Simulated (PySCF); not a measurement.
Compound: C₄H₆NO (doublet state).
Cartesian coordinates in Å at the GFN2-xTB level; atoms count from 1:
```
atom  x, y, z in Å
C1    -0.6183    1.0408    0.7870
C2    -0.5293   -0.1285    0.0595
C3    -1.7637   -0.9600   -0.0554
O4    -2.7685   -0.7928    0.5789
N5     0.4843   -0.5898   -0.6411
C6     1.7886   -0.0639   -0.5058
H7     0.1724    1.7691    0.8117
H8    -1.5522    1.2885    1.2596
H9    -1.6570   -1.7712   -0.7961
H10    2.4956   -0.8765   -0.6849
H11    1.9512    0.6748   -1.2999
H12    1.9978    0.4089    0.4604
```

The hyperfine couplings belong to this conformer and change with its torsions.

As a line formula: `[CH2]/C(C=O)=N\C` [radical].

The calculation used PySCF 2.14.0, UKS B3LYP, pcH-1 on C H N O, non-relativistic, mean-field spin-orbit, GIAO. Isolated species at its GFN2-xTB geometry (one conformer only). Couplings are sensitive to structure, and on GFN2-xTB geometries they can be far from those on DFT ones. The frame is twisted about the C2–N5 bond at this geometry (dihedral C1–C2–N5–C6 = 15°); couplings at other torsion angles weren't computed.

Question: How many α and β electrons are there, and what is ⟨S²⟩ of the pure spin state?

Answer: 45 electrons with 2S = 1: 23 α and 22 β; S(S+1) = 0.75.

Mulliken spin populations, one withheld:

| atom | bound to | population |
| --- | --- | --- |
| C1 | C2, H7, H8 | +0.7251 |
| C2 | C1, C3, N5 | ? |
| C3 | C2, O4, H9 | +0.0227 |
| O4 | C3 | -0.0362 |
| N5 | C2, C6 | +0.5468 |
| C6 | N5, H10, H11, H12 | -0.0394 |
| H7 | C1 | -0.0306 |
| H8 | C1 | -0.0292 |
| H9 | C3 | -0.0010 |
| H10 | C6 | +0.0154 |
| H11 | C6 | +0.0446 |
| H12 | C6 | +0.0068 |

Question: Complete the table.

Answer: 1 − (1.2250) gives -0.225, since all populations sum to 2S.

Question: Sum the populations by element and by sign.

Answer: Nitrogen +0.55, carbon +0.48, hydrogen +0.01, oxygen -0.04. The positive populations sum to 1.36, the negative ones to -0.36.

Question: The run gives ⟨S²⟩ = 0.7841. What does that say of the overlap of α and β orbitals, and of the weight of higher spin?

Answer: Σ|⟨iα|jβ⟩|² over occupied orbitals = Nβ − [⟨S²⟩ − S(S+1)] = 22 − 0.0341 = 21.9659. If the quartet state (S + 1) were the only admixture, its weight would be 0.0341/(2S + 2) = 1.14 %. For Kohn–Sham this describes the determinant of the orbitals, not the true wave function.

Question: What Fermi-contact NMR shifts do the couplings of C1, C2, C3, N5, C6, H7, H8 imply at 298 K (Curie law, g = gₑ)?

Answer: δ = a_FC·h·gₑ μB S(S+1)/(3 g_N μN kT), with k/h = 20836.6 MHz/K:

```tsv
nuclei	isotope	a_FC (MHz)	g_N	contact shift (ppm)
C1	13C	57.54	1.4048	+6063
C2	13C	-46.78	1.4048	-4929
C3	13C	7.79	1.4048	+821
N5	14N	21.69	0.4038	+7954
C6	13C	-21.42	1.4048	-2257
H7	1H	-43.26	5.5857	-1146
H8	1H	-44.05	5.5857	-1167
```

The shifts go as 1/T: at 348 K they are 0.856 times these.

H7 and H8 aren't averaged: C1 is flat or nearly so (angle sum 360°), and its turn about the short C1–C2 bond (1.38 Å) is taken as slow.

Cost: the PySCF run behind this (12 atoms in its input) took 38 s of wall time on one thread of Arm Neoverse V1, with a peak memory of 0.72 GiB. The host was shared, so the time is rough.
